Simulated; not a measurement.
TePb (rock salt, space group No. 225), PBE (plane waves, PAW), all energies at zero smearing, with the estimated change up to a 700 eV cutoff added, with one set of potentials and settings (totals compare only within such a set). Cell of 2 atoms (1 Pb, 1 Te): -18887.189 eV.

| element | reference phase | E (eV/atom) |
|---|---|---|
| Pb | Fm-3m, 1 atoms in the cell | -11906.4191 |
| Te | P3_221, 3 atoms in the cell | -6979.9590 |

Formation energy per atom, worked out: (-18887.189 − 1×(-11906.4191) − 1×(-6979.9590))/2 = -0.405 eV/atom (-39 kJ per mol of atoms), at 0 K, without zero-point energy or fitted corrections.

Measured, for comparison: ΔH_f (eV/atom) -0.37 [room temperature; 298 K; as given in CRC Handbook of Chemistry and Physics, Standard Thermodynamic Properties of Chemical Substances] against -0.41. The calculation is for a static lattice.

The cell was relaxed with PBE under the symmetry of its start. The volume moved by -18 % from the start of the relaxation. The references are the lowest solids computed at this level, not always the standard phases. Spin–orbit coupling is left out wherever it is not named.

Potentials: the later of the program's two PAW sets.
